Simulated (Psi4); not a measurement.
# CH2F2 (SMILES FCF) at B2PLYP/aug-cc-pVDZ (density fitting for correlation)

What is the energy change on altering one bond length of CH2F2 at B2PLYP/aug-cc-pVDZ (density fitting for correlation)? 

The calculation is run with Psi4 1.11.

1 further run of the same task is left out (set aside as unsound or not needed).

**1. The structure to begin with**

CH2F2 has 5 atoms, charge 0, and is taken as a singlet. SMILES: `FCF`. Geometry: relaxed at PBE0-D4/def2-TZVP.

Bond lengths: F1–C2 1.351 Å, C2–F3 1.351 Å, C2–H4 1.093 Å, C2–H5 1.094 Å. Angles: F1–C2–F3 108.6°, F1–C2–H4 108.8°, F1–C2–H5 108.8°, F3–C2–H4 108.8°, F3–C2–H5 108.8°, H4–C2–H5 113.0°.

**2. A single-point energy at B2PLYP/aug-cc-pVDZ (density fitting for correlation)**

ch2f2.py

```python
import psi4

psi4.set_memory(1600000000)
psi4.set_num_threads(1)
psi4.set_output_file('output.dat', False)

m = psi4.geometry("""
0 1
F     -1.073300     0.191200     0.698300
C      0.010100    -0.016900    -0.082300
F      1.090500    -0.179200     0.713200
H     -0.142700    -0.932900    -0.659500
H      0.165300     0.864200    -0.711100
units angstrom
symmetry c1
""")

psi4.set_options({
    'basis': 'aug-cc-pVDZ',
    'reference': 'rks',
    'puream': True,
    'e_convergence': 1e-09,
    'd_convergence': 1e-08,
    'scf_type': 'pk',
    'dft_radial_points': 99,
    'dft_spherical_points': 590,
    'num_frozen_docc': 3,
})

energy_value = psi4.energy("b2plyp")
print('E =', round(energy_value, 9))
for k, v in sorted(psi4.core.scalar_variables().items()):
    print(f'{k:45s} {v:18.10f}')
```

Command:

```bash
$ python ch2f2.py
```

output.dat:

```text
[...]
  Running in c1 symmetry.
[...]
  Nuclear repulsion =   77.468210530799951
[...]
  Multiplicity = 1
[...]
  Nalpha       = 13
  Nbeta        = 13
[...]
    Number of basis functions: 87
[...]
   @RKS iter   1:  -238.62357804807147   -4.40759e-01   3.71205e-03 DIIS/ADIIS
[...]
   @RKS iter   9:  -238.66129817533823   -3.26281e-11   8.75254e-09 DIIS
[...]
    Orbital Energies [Eh]
    ---------------------
    Doubly Occupied:
       1A    -25.397179     2A    -25.397171     3A    -10.800500
       4A     -1.438131     5A     -1.378973     6A     -0.826644
       7A     -0.652702     8A     -0.648137     9A     -0.642671
      10A     -0.533922    11A     -0.509119    12A     -0.507177
      13A     -0.431748
[...]
  @RKS Final Energy:  -238.66129817533823
   => Energetics <=
    Nuclear Repulsion Energy =             77.4682105307999507
    One-Electron Energy =                -484.6144249504814070
    Two-Electron Energy =                 181.4473066704613871
    DFT Exchange-Correlation Energy =     -12.9623904261181817
    Empirical Dispersion Energy =           0.0000000000000000
    VV10 Nonlocal Energy =                  0.0000000000000000
    Total Energy =                       -238.6612981753382314
[...]
 Multipole Moments:
 ------------------------------------------------------------------------------------
     Multipole            Electronic (a.u.)      Nuclear  (a.u.)        Total (a.u.)
 ------------------------------------------------------------------------------------
 L = 1.  Multiply by 2.5417464519 to convert [e a0] to [Debye]
 Dipole X            :         -0.0035499            0.0050676            0.0015177
 Dipole Y            :          0.0523380           -0.0757344           -0.0233964
 Dipole Z            :          1.8064623           -2.6109082           -0.8044459
 Magnitude           :                                                    0.8047875
[...]
```

The script printed:

```text
E = -238.840292413
B2PLYP DOUBLE-HYBRID CORRECTION ENERGY             -0.1789942378
B2PLYP TOTAL ENERGY                              -238.8402924132
CURRENT ENERGY                                   -238.8402924132
CURRENT REFERENCE ENERGY                         -238.6612981753
DD SOLVATION ENERGY                                 0.0000000000
DFT FUNCTIONAL TOTAL ENERGY                      -238.6612981753
DFT TOTAL ENERGY                                 -238.8402924132
DFT VV10 ENERGY                                     0.0000000000
DFT XC ENERGY                                     -12.9623904261
DOUBLE-HYBRID CORRECTION ENERGY                    -0.1789942378
GRID ELECTRONS ALPHA                               12.9999999751
GRID ELECTRONS BETA                                12.9999999751
GRID ELECTRONS TOTAL                               25.9999999503
NUCLEAR REPULSION ENERGY                           77.4682105308
ONE-ELECTRON ENERGY                              -484.6144249505
PCM POLARIZATION ENERGY                             0.0000000000
PE ENERGY                                           0.0000000000
SCF ITERATION ENERGY                             -238.6612981753
SCF ITERATIONS                                      9.0000000000
SCF TOTAL ENERGY                                 -238.6612981753
TWO-ELECTRON ENERGY                               181.4473066705
XC GRID RADIAL POINTS                              99.0000000000
XC GRID SPHERICAL POINTS                          590.0000000000
XC GRID TOTAL POINTS                           283541.0000000000
```

Run time: 14 s. Hardware: 1 thread of Intel Xeon Platinum 8259CL at 2.50GHz (Skylake/Cascade Lake), shared host; peak memory 1.1 GiB.

**3. The distorted shape at the same level**

ch2f2.xyz

```xyz
5
CH2F2
F     -1.259544    -0.866143     1.452876
C     -0.176144    -1.074243     0.672276
F      0.904256    -1.236543     1.467776
H     -0.328944    -1.990243     0.095076
H      0.165300     0.864200    -0.711100
```

job.py

```python
import psi4

psi4.set_memory('1600 MB')
psi4.set_num_threads(1)
psi4.set_output_file('run.log', False)

with open('ch2f2.xyz') as f:
    atoms = ''.join(f.readlines()[2:])
mol = psi4.geometry('0 1\n' + atoms + 'symmetry c1\nno_reorient\nno_com')

options = {'puream': True, 'e_convergence': 1e-09, 'd_convergence': 1e-08, 'scf_type': 'pk', 'dft_radial_points': 99, 'dft_spherical_points': 590, 'num_frozen_docc': 3}
psi4.set_options(options)

result = psi4.energy("b2plyp/aug-cc-pVDZ")
print(f'total energy {result:.8f} hartree = {result * 27.211386:.5f} eV')
```

Command:

```bash
$ python job.py
```

run.log:

```text
[...]
  Running in c1 symmetry.
[...]
  Nuclear repulsion =   74.049094938264716
[...]
  Multiplicity = 1
[...]
  Nalpha       = 13
  Nbeta        = 13
[...]
    Number of basis functions: 87
[...]
   @RKS iter   1:  -238.40177226404813   -4.93860e-01   4.07553e-03 ADIIS/DIIS
[...]
   @RKS iter  11:  -238.47031941728943   -1.50635e-12   7.59569e-09 DIIS
[...]
    Orbital Energies [Eh]
    ---------------------
    Doubly Occupied:
       1A    -25.440448     2A    -25.440440     3A    -10.873653
       4A     -1.472667     5A     -1.414148     6A     -0.831530
       7A     -0.681702     8A     -0.676810     9A     -0.627332
      10A     -0.562430    11A     -0.541242    12A     -0.522582
      13A     -0.313349
[...]
  @RKS Final Energy:  -238.47031941728943
   => Energetics <=
    Nuclear Repulsion Energy =             74.0490949382647159
    One-Electron Energy =                -477.0082492484755221
    Two-Electron Energy =                 177.3317808836018230
    DFT Exchange-Correlation Energy =     -12.8429459906804553
    Empirical Dispersion Energy =           0.0000000000000000
    VV10 Nonlocal Energy =                  0.0000000000000000
    Total Energy =                       -238.4703194172894314
[...]
 Multipole Moments:
 ------------------------------------------------------------------------------------
     Multipole            Electronic (a.u.)      Nuclear  (a.u.)        Total (a.u.)
 ------------------------------------------------------------------------------------
 L = 1.  Multiply by 2.5417464519 to convert [e a0] to [Debye]
 Dipole X            :          8.2586999           -8.3489990           -0.0902991
 Dipole Y            :         49.5301167          -50.0695693           -0.5394526
 Dipole Z            :        -56.4317447           56.1314800           -0.3002647
 Magnitude           :                                                    0.6239567
[...]
```

Standard output:

```text
total energy -238.66894713 hartree = -6494.51285 eV
```

Wall time 15 s (1 thread of Intel Xeon Platinum 8259CL at 2.50GHz (Skylake/Cascade Lake), shared host); peak memory 1 GiB.

**4. Outcome**

Level: B2PLYP/aug-cc-pVDZ (density fitting for correlation), 3 core orbitals frozen.

| quantity | value |
| --- | --- |
| first shape: total energy | -238.84029 Eh |
| first shape: HOMO energy (SCF part's orbitals) | -11.75 eV |
| first shape: LUMO energy (SCF part's orbitals) | 0.33 eV |
| first shape: HOMO–LUMO gap (SCF part's orbitals) | 12.08 eV |
| distorted shape: total energy | -238.66895 Eh |
| distorted shape: HOMO energy (SCF part's orbitals) | -8.53 eV |
| distorted shape: LUMO energy (SCF part's orbitals) | -2.65 eV |
| distorted shape: HOMO–LUMO gap (SCF part's orbitals) | 5.87 eV |
| energy change with the C2–H5 bond stretched from 1.094 to 2.406 Å | 4.663 eV |

What this shows: With the C2–H5 bond stretched from 1.094 to 2.406 Å the energy rises by 4.66 eV (108 kcal/mol). The first shape isn't relaxed at this level, so the change isn't measured from a minimum. A restricted reference can't describe the breaking bond well at this length.
